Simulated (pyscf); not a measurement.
**Routes from `[NH][NH2]` [doublet] + `[H]` [doublet]**

Candidate steps break at most two bonds and form at most two. Each was searched with GFN2-xTB (tblite) first. Single points on ωB97X-D3(BJ)/def2-SVP structures (PySCF, gas phase). MP2 and CC: frozen core, UHF for open shells. ΔMP2 is the change of the MP2 total energy from the triple- to the quadruple-zeta basis. Energies: CCSD(T)/def2-TZVPP + ΔMP2(QZVPP), kJ/mol, from the separated reactants, triplet surface.

```csv
products,type,ΔE‡,ΔE,ΔG‡ 298 K,ΔG‡ 900 K,ν‡ (cm⁻¹)
NH₂• + NH₂•,substitution at N,82.5,-74.5,110.2,170.4,1549i
NH₃ + NH [triplet],substitution at N,107.1,-143.3,133.9,193.0,1543i
```

Row 2: On the product side the descent ends in a complex, 20.6 kJ/mol under the separated species and 260.4 kJ/mol under the saddle at ωB97X-D3(BJ)/def2-TZVP. 

Both routes are for the two radicals meeting as a triplet. As a singlet they combine to hydrazine without a barrier, which isn't listed here. Abstraction by the radical was not located in this set and often lies lower. Plain bond fissions and candidates not yet searched are not listed, and one of them may be faster. Each barrier is that of the saddle found; lower ones may exist. The CCSD(T) − MP2 part came from the unnamed code, without density fitting, on the same reference. A UHF reference is spin-contaminated (<S²> up to 2.13), which harms MP2 most.
